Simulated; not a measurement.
Geometry (Å), basis def2-SVP:
```xyz
1

Li     0.00000     0.00000     0.00000
```

Output of a run of the program:

```
Functional definition: PBE0
integrals: 0.00 GiB planned
37 factors; integrals over basis functions are off by at most 3.2e-5 eV
mean field: 0.04 GiB planned
mean field evaluation 1: about -203.4493 eV, gradient 2.7e-1 eV
mean field evaluation 2: about -203.4300 eV, gradient 2.7e-1 eV
mean field evaluation 4: about -203.4309 eV, gradient 2.5e-2 eV
mean field evaluation 8: about -203.4309 eV, gradient 7.5e-4 eV
mean field -203.43086045 eV, -7.4759462310 hartree, gradient 3.9e-5 eV, S^2 0.000000; 0 other end points of the search recorded, 0 dependent functions left out
reference -203.43087558 eV, -7.4759467873 hartree; 2, 2 occupied and 7, 7 virtual orbitals, 37 factors
Total energy: -203.43087558 eV, -7.4759467873 hartree
```

Problem. Write an input that produces this run.

Solution. Several could match; the one computed here: 
Input:
```yaml
crystal:
  periodic: [false, false, false]
  atoms:
    - {symbol: Li, position_ang: [0.00000000, 0.00000000, 0.00000000]}
basis:
  gaussian:
    orbitals: def2-SVP
hamiltonian:
  xc: {name: PBE0}
total_charge: -1
scf: {lower_state_search: full}
```
